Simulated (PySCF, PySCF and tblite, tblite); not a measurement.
# C₄H₈S₂: a path driven as rotation about a bond, and NMR exchange, part 2 of 2

PySCF and tblite. Atoms count from 0. Earlier steps stand in the parts before.

### 11 The path in numbers

Job settings and geometry (Å):

```
{"job": {"smiles": "C/C=C\\SSC", "charge": 0, "mult": 1, "motion": "rotation", "what": "dichalcogenide", "atoms": [3, 4], "drives": [{"terms": [["t", [2, 3, 4, 5], 1.0]], "by": 180, "n": 12}], "study": "path", "level": {"kind": "nmr", "xc": "B3LYP", "basis": "pcSseg-1"}, "fields": [60, 250, 400], "first": 3, "seed": 633, "refine": {"xc": "PBE0", "basis": "def2-SVP"}, "kind": "path"}, "charge": 0, "multiplicity": 1}
C      2.474614    -0.778582    -0.115945
C      1.740460     0.370675     0.483147
C      0.571961     0.829370     0.065369
S     -0.327650     0.144599    -1.304023
S     -2.128127     1.067499    -1.105875
C     -3.022510    -0.085383    -0.009337
H      2.711889    -1.515987     0.650226
H      3.414178    -0.437918    -0.550560
H      1.879016    -1.248599    -0.895074
H      2.218836     0.862143     1.320438
H      0.073146     1.671500     0.517680
H     -4.017169     0.327795     0.118083
H     -3.075780    -1.061051    -0.481433
H     -2.513543    -0.146532     0.947948
```

Standard output:

```text
stationary points (kcal/mol above the start)
  n  kind          group   xTB      DFT    lowest mode
  0  minimum      C1       0.00     0.00      24.4
  1  saddle       C1       8.31     8.67    -104.5
  2  minimum      C1       1.28     1.04      44.9

GFN2-xTB energies: T/K, barrier G, reaction G (kcal/mol), k forward, k back (1/s)
 150.00     8.66     1.48       0.75        108
 200.00     8.83     1.53        936   4.44e+04
 250.00     9.01     1.59   6.92e+04   1.68e+06
 298.15     9.19     1.63   1.13e+06   1.79e+07
 350.00     9.40     1.69   9.87e+06   1.11e+08
 400.00     9.60     1.73   4.73e+07   4.19e+08
 500.00    10.02     1.83   4.33e+08   2.73e+09

B3LYP/pcSseg-1 + D3(BJ) energies: T/K, barrier G, reaction G (kcal/mol), k forward, k back (1/s)
 150.00     9.02     1.24      0.222       14.4
 200.00     9.19     1.30        376   9.78e+03
 250.00     9.37     1.35   3.34e+04   5.02e+05
 298.15     9.56     1.40   6.15e+05   6.48e+06
 350.00     9.76     1.45   5.87e+06    4.7e+07
 400.00     9.96     1.50      3e+07   1.97e+08
 500.00    10.39     1.59   3.01e+08   1.49e+09
```

Barriers by level (kcal/mol; entropies in cal/(mol K)). Zero-point and thermal terms come from xTB in every row. ΔG‡ leaves symmetry out; the rate counts one path; effective ΔG‡, where given, is the barrier that would give that rate by Eyring's equation alone:

| level | ΔE‡ | with zero-point | ΔH‡ | ΔS‡ | ΔG‡ (298 K) | ΔE of reaction | k at 298 K (1/s) | effective ΔG‡ |
| --- | --- | --- | --- | --- | --- | --- | --- | --- |
| GFN2-xTB | 8.31 | 8.34 | 7.68 | -5.1 | 9.19 | 1.28 | 1.1e+06 | 9.19 |
| B3LYP/pcSseg-1 + D3(BJ) | 8.67 | 8.70 | 8.04 | -5.1 | 9.56 | 1.04 | 6.2e+05 | 9.56 |

Sites that the driver pairs across this motion, and where their lines would merge (no couplings; faster rotations or exchange between molecules can average them sooner):

| nucleus | sites: shielding (ppm) | proton frequency (MHz) | spread (Hz) | coalescence (K) | lines at 298 K |
| --- | --- | --- | --- | --- | --- |
| ¹³C | C1: 52.2; C1 (end): 34.9 | 400 | 1734 | not given | – |
| ¹³C | C2: 33.7; C2 (end): 47.1 | 400 | 1346 | not given | – |
| ¹H | H9: 26.14; H9 (end): 25.37 | 400 | 308 | not given | – |
| ¹H | H10: 26.10; H10 (end): 25.33 | 400 | 306 | not given | – |
| ¹³C | C0: 163.2; C0 (end): 160.9 | 400 | 232 | not given | – |
| ¹H | H6, H7, H8: 29.98; H6, H7, H8 (end): 29.69 | 400 | 115 | not given | – |
| ¹³C | C5: 151.7; C5 (end): 152.2 | 400 | 49 | not given | – |
| ¹H | H11, H12, H13: 29.61; H11, H12, H13 (end): 29.58 | 400 | 12 | not given | – |

A dash: the driver gave no coalescence for this row (it judged the minor form too scarce).

Rows that set an atom against itself at the end compare its shielding in the two forms.

### 12 Shieldings, start: HSE06/pcSseg-1

Job settings and geometry (Å):

```
{"job": {"kind": "nmr", "xc": "HSE06", "basis": "pcSseg-1", "pop": false}, "charge": 0, "multiplicity": 1}
C      2.474614    -0.778582    -0.115945
C      1.740460     0.370675     0.483147
C      0.571961     0.829370     0.065369
S     -0.327650     0.144599    -1.304023
S     -2.128127     1.067499    -1.105875
C     -3.022510    -0.085383    -0.009337
H      2.711889    -1.515987     0.650226
H      3.414178    -0.437918    -0.550560
H      1.879016    -1.248599    -0.895074
H      2.218836     0.862143     1.320438
H      0.073146     1.671500     0.517680
H     -4.017169     0.327795     0.118083
H     -3.075780    -1.061051    -0.481433
H     -2.513543    -0.146532     0.947948
```

Standard output:

```text
coarse grid: 12552 points
cycle   1  E = -953.0430739184  dE =  5.720e-01  |g| = 3.614e-01  |ddm| = 3.522e+00
cycle   2  E = -953.0294080432  dE =  1.367e-02  |g| = 4.242e-01  |ddm| = 6.724e-01
cycle   3  E = -953.0761022166  dE = -4.669e-02  |g| = 8.452e-02  |ddm| = 4.453e-01
cycle   4  E = -953.0779365128  dE = -1.834e-03  |g| = 3.461e-02  |ddm| = 1.317e-01
cycle   5  E = -953.0782137213  dE = -2.772e-04  |g| = 1.102e-02  |ddm| = 3.878e-02
cycle   6  E = -953.0782453390  dE = -3.162e-05  |g| = 2.776e-03  |ddm| = 1.695e-02
cycle   7  E = -953.0782472024  dE = -1.863e-06  |g| = 5.960e-04  |ddm| = 3.293e-03
final grid: 111304 points
cycle   8  E = -953.1244383580  dE = -3.093e-05  |g| = 6.822e-03  |ddm| = 2.760e-02
cycle   9  E = -953.1244317138  dE =  6.644e-06  |g| = 7.853e-03  |ddm| = 1.101e-02
cycle  10  E = -953.1244470130  dE = -1.530e-05  |g| = 1.250e-03  |ddm| = 7.807e-03
cycle  11  E = -953.1244474373  dE = -4.243e-07  |g| = 5.553e-04  |ddm| = 2.070e-03
cycle  12  E = -953.1244474804  dE = -4.308e-08  |g| = 1.205e-04  |ddm| = 5.776e-04
cycle  13  E = -953.1244474841  dE = -3.771e-09  |g| = 2.278e-05  |ddm| = 1.451e-04
cycle  14  E = -953.1244474843  dE = -1.160e-10  |g| = 7.949e-06  |ddm| = 2.365e-05
converged SCF energy = -953.1244474843

GIAO shielding tensors (ppm)
atom      isotropic    diamagn.    paramagn.     s11        s22        s33       span
  0 C      167.685     248.434     -80.749    153.149    168.334    181.572     28.423
  1 C       56.527     255.184    -198.657    -53.070     63.039    159.614    212.684
  2 C       39.707     260.735    -221.027    -44.627     76.852     86.897    131.523
  3 S      405.914    1056.687    -650.774    319.495    349.341    548.905    229.411
  4 S      460.886    1056.403    -595.517    305.231    357.838    719.589    414.357
  5 C      156.905     251.300     -94.395    126.943    157.713    186.060     59.117
  6 H       29.949      28.667       1.282     26.169     27.219     36.460     10.291
  7 H       29.913      27.326       2.587     26.037     27.139     36.563     10.526
  8 H       29.739      30.988      -1.249     24.272     31.899     33.047      8.776
  9 H       25.945      31.367      -5.422     23.478     25.300     29.058      5.579
 10 H       25.935      32.729      -6.794     23.080     25.067     29.659      6.579
 11 H       29.914      28.423       1.491     24.875     26.346     38.520     13.645
 12 H       29.349      29.804      -0.455     24.889     27.436     35.722     10.833
 13 H       29.274      31.293      -2.019     24.324     28.492     35.006     10.682
```

It took 32 s on 1 thread of Arm Neoverse V1, shared host; peak memory 0.83 GiB.

This run: HOMO -6.01 eV, LUMO -0.85 eV; dipole 2.01 D.

### 13 Single-point energy, saddle of leg 1: HSE06/pcSseg-1

Job settings and geometry (Å):

```
{"job": {"kind": "sp", "xc": "HSE06", "basis": "pcSseg-1", "pop": false}, "charge": 0, "multiplicity": 1}
C      2.387328    -0.760262    -0.230738
C      1.433938     0.036249     0.586095
C      0.332224     0.621978     0.130815
S     -0.119651     0.614351    -1.570992
S     -2.196469     0.258500    -1.591374
C     -2.690574     0.197800     0.153924
H      2.672110    -1.668491     0.298041
H      3.294261    -0.184575    -0.416021
H      1.944797    -1.015647    -1.190979
H      1.680370     0.157471     1.633360
H     -0.303451     1.214636     0.768696
H     -3.717660    -0.152869     0.134204
H     -2.066871    -0.507413     0.696433
H     -2.650351     1.188274     0.598537
```

Standard output:

```text
coarse grid: 12552 points
cycle   1  E = -953.0300653042  dE =  5.405e-01  |g| = 3.462e-01  |ddm| = 3.477e+00
cycle   2  E = -953.0221458051  dE =  7.919e-03  |g| = 3.873e-01  |ddm| = 6.298e-01
cycle   3  E = -953.0600735842  dE = -3.793e-02  |g| = 9.091e-02  |ddm| = 4.228e-01
cycle   4  E = -953.0623782529  dE = -2.305e-03  |g| = 3.272e-02  |ddm| = 1.548e-01
cycle   5  E = -953.0626259165  dE = -2.477e-04  |g| = 1.035e-02  |ddm| = 3.368e-02
cycle   6  E = -953.0626527618  dE = -2.685e-05  |g| = 3.274e-03  |ddm| = 1.707e-02
cycle   7  E = -953.0626553611  dE = -2.599e-06  |g| = 7.912e-04  |ddm| = 3.871e-03
final grid: 111304 points
cycle   8  E = -953.1092734923  dE = -5.058e-05  |g| = 7.185e-03  |ddm| = 3.289e-02
cycle   9  E = -953.1092649415  dE =  8.551e-06  |g| = 8.532e-03  |ddm| = 1.194e-02
cycle  10  E = -953.1092830751  dE = -1.813e-05  |g| = 1.686e-03  |ddm| = 9.463e-03
cycle  11  E = -953.1092838760  dE = -8.009e-07  |g| = 5.897e-04  |ddm| = 2.711e-03
cycle  12  E = -953.1092839541  dE = -7.816e-08  |g| = 1.466e-04  |ddm| = 5.771e-04
cycle  13  E = -953.1092839598  dE = -5.678e-09  |g| = 3.731e-05  |ddm| = 2.163e-04
cycle  14  E = -953.1092839601  dE = -3.174e-10  |g| = 1.090e-05  |ddm| = 3.691e-05
converged SCF energy = -953.1092839601
```

Wall time 19 s (1 thread of Arm Neoverse V1, shared host); peak memory 0.6 GiB.

This run: HOMO -5.29 eV, LUMO -1.37 eV; dipole 2.84 D.

### 14 Shieldings, end: HSE06/pcSseg-1

Job settings and geometry (Å):

```
{"job": {"kind": "nmr", "xc": "HSE06", "basis": "pcSseg-1", "pop": false}, "charge": 0, "multiplicity": 1}
C      1.917839    -0.853408    -0.389687
C      1.629776     0.217405     0.602462
C      0.756670     1.202041     0.456292
S     -0.281263     1.452582    -0.969027
S     -1.247542    -0.327569    -1.201008
C     -2.674089    -0.122304    -0.083810
H      1.384257    -1.767471    -0.126546
H      2.982719    -1.077276    -0.395513
H      1.607144    -0.556664    -1.388899
H      2.180035     0.162712     1.533929
H      0.608864     1.964452     1.204412
H     -3.289030    -1.006708    -0.210179
H     -2.323413    -0.051448     0.941440
H     -3.228260     0.767111    -0.365936
```

Standard output:

```text
coarse grid: 12552 points
cycle   1  E = -953.0433239015  dE =  5.672e-01  |g| = 3.499e-01  |ddm| = 3.480e+00
cycle   2  E = -953.0353896028  dE =  7.934e-03  |g| = 3.906e-01  |ddm| = 6.393e-01
cycle   3  E = -953.0748385953  dE = -3.945e-02  |g| = 7.460e-02  |ddm| = 3.999e-01
cycle   4  E = -953.0761660276  dE = -1.327e-03  |g| = 3.613e-02  |ddm| = 1.279e-01
cycle   5  E = -953.0764831409  dE = -3.171e-04  |g| = 1.040e-02  |ddm| = 3.954e-02
cycle   6  E = -953.0765093785  dE = -2.624e-05  |g| = 3.020e-03  |ddm| = 1.759e-02
cycle   7  E = -953.0765116688  dE = -2.290e-06  |g| = 6.160e-04  |ddm| = 4.186e-03
final grid: 111304 points
cycle   8  E = -953.1216535799  dE = -3.249e-05  |g| = 6.788e-03  |ddm| = 2.524e-02
cycle   9  E = -953.1216473214  dE =  6.259e-06  |g| = 7.727e-03  |ddm| = 1.123e-02
cycle  10  E = -953.1216622239  dE = -1.490e-05  |g| = 1.118e-03  |ddm| = 8.068e-03
cycle  11  E = -953.1216625310  dE = -3.071e-07  |g| = 5.070e-04  |ddm| = 1.923e-03
cycle  12  E = -953.1216625957  dE = -6.471e-08  |g| = 1.107e-04  |ddm| = 5.325e-04
cycle  13  E = -953.1216625989  dE = -3.208e-09  |g| = 2.591e-05  |ddm| = 1.585e-04
cycle  14  E = -953.1216625991  dE = -1.592e-10  |g| = 6.436e-06  |ddm| = 2.661e-05
converged SCF energy = -953.1216625991

GIAO shielding tensors (ppm)
atom      isotropic    diamagn.    paramagn.     s11        s22        s33       span
  0 C      165.546     248.208     -82.662    151.645    164.593    180.400     28.755
  1 C       39.225     254.717    -215.492    -83.192     42.111    158.757    241.949
  2 C       52.778     259.280    -206.502    -46.178     70.825    133.688    179.866
  3 S      443.487    1056.681    -613.194    287.829    420.741    621.891    334.062
  4 S      447.287    1057.346    -610.059    294.418    318.826    728.617    434.199
  5 C      157.365     251.568     -94.203    126.771    159.013    186.312     59.542
  6 H       29.528      29.848      -0.320     25.202     28.601     34.783      9.581
  7 H       29.909      27.490       2.420     25.549     27.343     36.836     11.287
  8 H       29.298      30.357      -1.059     24.953     30.968     31.974      7.021
  9 H       25.166      30.391      -5.225     22.990     24.680     27.830      4.840
 10 H       25.190      31.676      -6.485     21.645     25.411     28.515      6.871
 11 H       29.942      29.389       0.553     24.747     26.408     38.670     13.924
 12 H       29.198      31.390      -2.192     23.983     28.532     35.080     11.097
 13 H       29.322      29.508      -0.186     24.776     27.338     35.851     11.075
```

Run time: 32 s. Hardware: 1 thread of Arm Neoverse V1, shared host; peak memory 0.83 GiB.

Key values: HOMO -6.30 eV, LUMO -1.26 eV; dipole 2.12 D.

### 15 Second level: HSE06/pcSseg-1 + D3(BJ)

Job settings and geometry (Å):

```
{"job": {"smiles": "C/C=C\\SSC", "charge": 0, "mult": 1, "motion": "rotation", "what": "dichalcogenide", "atoms": [3, 4], "drives": [{"terms": [["t", [2, 3, 4, 5], 1.0]], "by": 180, "n": 12}], "study": "path", "level": {"kind": "nmr", "xc": "HSE06", "basis": "pcSseg-1", "wide": true}, "fields": [60, 250, 400], "first": 3, "seed": 633, "refine": {"xc": "PBE0", "basis": "def2-SVP"}, "kind": "pathvar"}, "charge": 0, "multiplicity": 1}
C      2.474614    -0.778582    -0.115945
C      1.740460     0.370675     0.483147
C      0.571961     0.829370     0.065369
S     -0.327650     0.144599    -1.304023
S     -2.128127     1.067499    -1.105875
C     -3.022510    -0.085383    -0.009337
H      2.711889    -1.515987     0.650226
H      3.414178    -0.437918    -0.550560
H      1.879016    -1.248599    -0.895074
H      2.218836     0.862143     1.320438
H      0.073146     1.671500     0.517680
H     -4.017169     0.327795     0.118083
H     -3.075780    -1.061051    -0.481433
H     -2.513543    -0.146532     0.947948
```

Standard output:

```text
stationary points (kcal/mol above the start)
  n  kind          group   xTB      DFT    lowest mode
  0  minimum      C1       0.00     0.00      24.4
  1  saddle       C1       8.31     9.29    -104.5
  2  minimum      C1       1.28     1.22      44.9

GFN2-xTB energies: T/K, barrier G, reaction G (kcal/mol), k forward, k back (1/s)
 150.00     8.66     1.48       0.75        108
 200.00     8.83     1.53        936   4.44e+04
 250.00     9.01     1.59   6.92e+04   1.68e+06
 298.15     9.19     1.63   1.13e+06   1.79e+07
 350.00     9.40     1.69   9.87e+06   1.11e+08
 400.00     9.60     1.73   4.73e+07   4.19e+08
 500.00    10.02     1.83   4.33e+08   2.73e+09

B3LYP/pcSseg-1 + D3(BJ) energies: T/K, barrier G, reaction G (kcal/mol), k forward, k back (1/s)
 150.00     9.02     1.24      0.222       14.4
 200.00     9.19     1.30        376   9.78e+03
 250.00     9.37     1.35   3.34e+04   5.02e+05
 298.15     9.56     1.40   6.15e+05   6.48e+06
 350.00     9.76     1.45   5.87e+06    4.7e+07
 400.00     9.96     1.50      3e+07   1.97e+08
 500.00    10.39     1.59   3.01e+08   1.49e+09

HSE06/pcSseg-1 + D3(BJ) energies: T/K, barrier G, reaction G (kcal/mol), k forward, k back (1/s)
 150.00     9.65     1.42     0.0276       3.24
 200.00     9.81     1.47       78.7   3.19e+03
 250.00     9.99     1.52   9.55e+03   2.05e+05
 298.15    10.18     1.57   2.15e+05   3.06e+06
 350.00    10.38     1.62    2.4e+06   2.48e+07
 400.00    10.59     1.67   1.37e+07   1.12e+08
 500.00    11.01     1.77   1.61e+08   9.52e+08
```

Barriers by level (kcal/mol; entropies in cal/(mol K)). Zero-point and thermal terms come from xTB in every row. ΔG‡ leaves symmetry out; the rate counts one path; effective ΔG‡, where given, is the barrier that would give that rate by Eyring's equation alone:

| level | ΔE‡ | with zero-point | ΔH‡ | ΔS‡ | ΔG‡ (298 K) | ΔE of reaction | k at 298 K (1/s) | effective ΔG‡ |
| --- | --- | --- | --- | --- | --- | --- | --- | --- |
| GFN2-xTB | 8.31 | 8.34 | 7.68 | -5.1 | 9.19 | 1.28 | 1.1e+06 | 9.19 |
| B3LYP/pcSseg-1 + D3(BJ) | 8.67 | 8.70 | 8.04 | -5.1 | 9.56 | 1.04 | 6.2e+05 | 9.56 |
| HSE06/pcSseg-1 + D3(BJ) | 9.29 | 9.32 | 8.66 | -5.1 | 10.18 | 1.22 | 2.2e+05 | 10.18 |

### 16 Outcome

The summary covers parts 1 to 2.

| quantity | value |
| --- | --- |
| barrier (B3LYP/pcSseg-1 + D3(BJ)) | ΔE‡ 8.7, ΔG‡(298 K) 9.6 kcal/mol |
| barrier (GFN2-xTB) | ΔE‡ 8.3 kcal/mol |
| rate at 298 K | 6.2e+05 s⁻¹ |
| end of the path | 1.0 kcal/mol from the start |

DFT puts the top 8.7 kcal/mol above the start (xTB: 8.3); the rate from the DFT barrier is 6.2e+05 s⁻¹ at 298 K. An error of 1.4 kcal/mol changes that rate tenfold. It was not proven that each saddle links the two ends. The DFT refinement failed, so xTB geometries stand. HSE06/pcSseg-1 + D3(BJ) moves the barrier from 8.7 to 9.3 kcal/mol.
